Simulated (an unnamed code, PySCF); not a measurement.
Reaction (SMILES): C1CSC1 + 4 [H][H] (H2) -> 3 C (CH4) + S (H2S)
Each molecule is optimised on its own at B3LYP-D3(BJ)/def2-TZVP (unnamed code), one conformer each, not searched for the lowest.

Wanted: energy of full hydrogenation (enthalpy at 298 K, with B3LYP-D3(BJ) rigid-rotor harmonic-oscillator terms from PySCF), in kcal/mol. Valence correlation only, unless marked. No spin-orbit coupling. No relativistic terms. Basis-set limits of correlation are two-point, X^-3; Hartree-Fock from the larger set. The bracket is a focal-point correction in the basis named.

From measured enthalpies of formation at 298 K: -72.8 kcal/mol (C1CSC1 14.5, CRC Handbook; [H][H] (H2) 0.0, ATcT 1.112; C (CH4) -17.8, ATcT 1.112; S (H2S) -4.9, G2/97 table). It holds spin-orbit effects, and any other conformers, which the calculations lack, and core correlation, which the frozen-core levels lack. This is an older compilation, not checked against later work.

```tsv
level	program	energy of full hydrogenation (kcal/mol)	error against measurement
HF/cc-pV(T+d)Z	unnamed code	-89.7	-16.9
B3LYP-D3(BJ)/def2-TZVPD	unnamed code + dftd3	-75.4	-2.6
B3LYP/def2-TZVPD	unnamed code	-79.9	-7.1
wB97X/def2-TZVPD	unnamed code	-79.0	-6.2
B2PLYP-D4/def2-TZVPD	unnamed code + dftd4	-74.2	-1.4
B2PLYP/def2-TZVPD	unnamed code	-76.1	-3.3
RPA@PBE/cc-pV(Q+d)Z	unnamed code	-70.9	1.9
MP2/aug-cc-pV(T+d)Z	unnamed code	-70.5	2.3
RI-MP2/CBS(cc-pV(T+d)Z,cc-pV(Q+d)Z)	unnamed code	-70.1	2.7
SCS-MP2/6-31G*	unnamed code	-63.9	8.9
CCSD/6-31G*	unnamed code	-64.6	8.2
CCSD(T)/aug-cc-pV(D+d)Z	unnamed code	-75.5	-2.7
CCSD(T)/cc-pV(D+d)Z	unnamed code	-76.4	-3.6
CCSD(T)/cc-pV(T+d)Z	unnamed code	-74.9	-2.1
RI-MP2/CBS(aug-cc-pV(T+d)Z,aug-cc-pV(Q+d)Z)+[CCSD(T)-MP2]/aug-cc-pV(T+d)Z	unnamed code	-73.0	-0.2
```
